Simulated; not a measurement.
Pulling on the Si1–H2 bond in SiH4 (SMILES [SiH4]) (multiplicity 1 held, fragments rigid). Energies count from the point at 1.480 Å.
Geometry at that point (charge 0, multiplicity 1):
```xyz
5

Si     0.0000     0.0000     0.0000
H     -0.1836    -1.1463    -0.9184
H     -0.7386     1.1725    -0.5205
H      1.4402     0.3279     0.0981
H     -0.5179    -0.3540     1.3408
```

Signs of static correlation in 6-31G, with CASSCF(2,2), from runs.

```tsv
R (Å)	T1 of restricted CCSD	⟨S²⟩ of UHF	largest double amplitude of restricted CCSD	weight of the CASSCF reference in MRCISD	CASSCF natural occupations
1.184	0.008	0.000	0.039	0.955	1.99 0.01
1.332	0.008	0.000	0.039	0.955	1.98 0.02
1.480	0.008	0.000	0.039	0.954	1.98 0.02
1.628	0.008	0.000	0.067	0.954	1.97 0.03
1.776	0.009	0.000	0.097	0.954	1.96 0.04
1.998	0.011	0.000	0.150	0.954	1.93 0.07
2.220	0.015	0.231	0.210	0.953	1.88 0.12
2.590	?	0.705	0.327	0.953	1.76 0.24
2.961	0.038	0.889	0.467	0.952	1.59 0.41
3.405	?	0.968	0.639	0.952	1.38 0.62
3.997	0.066	0.997	0.817	0.952	1.18 0.82
4.737	0.070	1.004	0.933	0.952	1.06 0.94
```

Q: Fill in the missing entries.

A: 
- 2.590, T1 of restricted CCSD: 0.024
- 3.405, T1 of restricted CCSD: 0.053

Doubts at one or more of the structures used: a restricted determinant that unrestricted orbitals would lower (R-CCSD(T)/6-31G); other coupled-cluster roots lie near (R-CCSD(T)/6-31G); T1 above 0.05 (R-CCSD(T)/6-31G, U-CCSD(T)/6-31G); a spin-contaminated determinant (U-CCSD(T)/6-31G).
